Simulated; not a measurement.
Input (PBE/def2-TZVP):

Input:
```yaml
crystal:
  periodic: [false, false, false]
  atoms:
    - {symbol: C, position_ang: [-0.02065591, -0.69117402, 0.00191644]}
    - {symbol: C, position_ang: [0.00318902, 0.79171158, -0.00228017]}
    - {symbol: H, position_ang: [0.99466639, -1.11708979, 0.00736434]}
    - {symbol: H, position_ang: [-0.52510368, -1.08729619, 0.88639995]}
    - {symbol: H, position_ang: [-0.51775387, -1.09242584, -0.88441419]}
    - {symbol: H, position_ang: [0.07265744, 1.34947244, 0.92131550]}
    - {symbol: H, position_ang: [0.08033507, 1.34411399, -0.92848321]}
basis:
  gaussian:
    orbitals: def2-TZVP
hamiltonian:
  xc: {name: PBE}
magnetization: {spin_polarized: true, initial_magnetization: 1}
relax: {f_tol: 0.003, max_steps: 100}
```

Output:

```
Functional definition: PBE
integrals: 0.02 GiB planned
580 factors; their error is unknown
mean field: 0.23 GiB planned
mean field evaluation 1: about -2142.7632 eV, gradient 4.2e1 eV
mean field evaluation 2: about -2131.2377 eV, gradient 6.0e1 eV
mean field evaluation 4: about -2151.4550 eV, gradient 1.7e0 eV
mean field evaluation 8: about -2151.4450 eV, gradient 4.9e-2 eV
mean field evaluation 16: about -2151.4451 eV, gradient 4.2e-5 eV
mean field -2151.44505461 eV, -79.0641474551 hartree, gradient 4.2e-5 eV, S^2 0.753697; 0 other end points of the search recorded, 0 dependent functions left out
the calculation of the forces begins
reference -2151.44508791 eV, -79.0641486788 hartree; 9, 8 occupied and 83, 84 virtual orbitals, 580 factors
relax step   1: F+E_penalty+E_count = -2151.44505461 eV  Δ(F+E_penalty+E_count) = +0.000e0 eV  max|allowed force component| = 2.857e-1 eV/Å  Δτ_max = 0.0000 Å  (28 SCF iters, accepted)
these checks for a lower state are left out or cut short: starts, cluster_reference, orbital_swaps, neighbouring_geometries, increment
integrals: 0.02 GiB planned
580 factors; their error is unknown
mean field: 0.23 GiB planned
mean field -2151.45045405 eV, -79.0643458807 hartree, gradient 1.6e-5 eV, S^2 0.753748; 0 other end points of the search recorded, 0 dependent functions left out
the calculation of the forces begins
reference -2151.45048745 eV, -79.0643471081 hartree; 9, 8 occupied and 83, 84 virtual orbitals, 580 factors
relax step   2: F+E_penalty+E_count = -2151.45045405 eV  Δ(F+E_penalty+E_count) = -5.399e-3 eV  max|allowed force component| = 1.259e-1 eV/Å  Δτ_max = 0.0070 Å  (32 SCF iters, accepted)
these checks for a lower state are left out or cut short: starts, cluster_reference, orbital_swaps, neighbouring_geometries, increment
integrals: 0.02 GiB planned
580 factors; their error is unknown
mean field: 0.23 GiB planned
mean field evaluation 32: about -2151.4510 eV, gradient 1.6e-5 eV
mean field -2151.45103290 eV, -79.0643671530 hartree, gradient 1.6e-5 eV, S^2 0.753765; 0 other end points of the search recorded, 0 dependent functions left out
the calculation of the forces begins
reference -2151.45106636 eV, -79.0643683829 hartree; 9, 8 occupied and 83, 84 virtual orbitals, 580 factors
relax step   3: F+E_penalty+E_count = -2151.45103290 eV  Δ(F+E_penalty+E_count) = -5.789e-4 eV  max|allowed force component| = 2.863e-2 eV/Å  Δτ_max = 0.0027 Å  (31 SCF iters, accepted)
these checks for a lower state are left out or cut short: starts, cluster_reference, orbital_swaps, neighbouring_geometries, increment
integrals: 0.02 GiB planned
580 factors; their error is unknown
mean field: 0.23 GiB planned
mean field -2151.45103218 eV, -79.0643671269 hartree, gradient 1.6e-5 eV, S^2 0.753764; 0 other end points of the search recorded, 0 dependent functions left out
the calculation of the forces begins
reference -2151.45106565 eV, -79.0643683569 hartree; 9, 8 occupied and 83, 84 virtual orbitals, 580 factors
relax step   4: F+E_penalty+E_count = -2151.45103218 eV  Δ(F+E_penalty+E_count) = +7.122e-7 eV  max|allowed force component| = 5.821e-3 eV/Å  Δτ_max = 0.0013 Å  (32 SCF iters, rejected (line search))
these checks for a lower state are left out or cut short: starts, cluster_reference, orbital_swaps, neighbouring_geometries, increment
integrals: 0.02 GiB planned
580 factors; their error is unknown
mean field: 0.23 GiB planned
mean field -2151.45104510 eV, -79.0643676014 hartree, gradient 1.6e-5 eV, S^2 0.753764; 0 other end points of the search recorded, 0 dependent functions left out
the calculation of the forces begins
reference -2151.45107857 eV, -79.0643688314 hartree; 9, 8 occupied and 83, 84 virtual orbitals, 580 factors
relax step   5: F+E_penalty+E_count = -2151.45104510 eV  Δ(F+E_penalty+E_count) = -1.220e-5 eV  max|allowed force component| = 1.832e-3 eV/Å  Δτ_max = 0.0006 Å  (32 SCF iters, accepted)
integrals: 0.02 GiB planned
580 factors; their error is unknown
mean field: 0.23 GiB planned
mean field evaluation 64: about -2151.4510 eV, gradient 6.5e-3 eV
mean field -2151.45104510 eV, -79.0643676014 hartree, gradient 1.6e-5 eV, S^2 0.753764; 1 other end points of the search recorded, 0 dependent functions left out
the calculation of the forces begins
reference -2151.45107857 eV, -79.0643688314 hartree; 9, 8 occupied and 83, 84 virtual orbitals, 580 factors
Total energy: -2151.45107857 eV, -79.0643688314 hartree
Atom 0 at    -0.021490    -0.689700     0.001909 Å, force     0.000344    -0.001432     0.000006 eV/Å
Atom 1 at     0.003816     0.792927    -0.002281 Å, force    -0.000235     0.001832    -0.000006 eV/Å
Atom 2 at     1.000209    -1.123899     0.007407 Å, force    -0.000165    -0.000339     0.000000 eV/Å
Atom 3 at    -0.527442    -1.091832     0.893049 Å, force     0.000021    -0.000030     0.000298 eV/Å
Atom 4 at    -0.520037    -1.097000    -0.891056 Å, force     0.000024    -0.000031    -0.000297 eV/Å
Atom 5 at     0.072272     1.356107     0.928094 Å, force     0.000008    -0.000001    -0.000454 eV/Å
Atom 6 at     0.080006     1.350709    -0.935303 Å, force     0.000004     0.000001     0.000454 eV/Å
Dipole moment:     0.024703    -0.067139     0.000297 e Å
```

It need not be the lowest isomer of its formula.
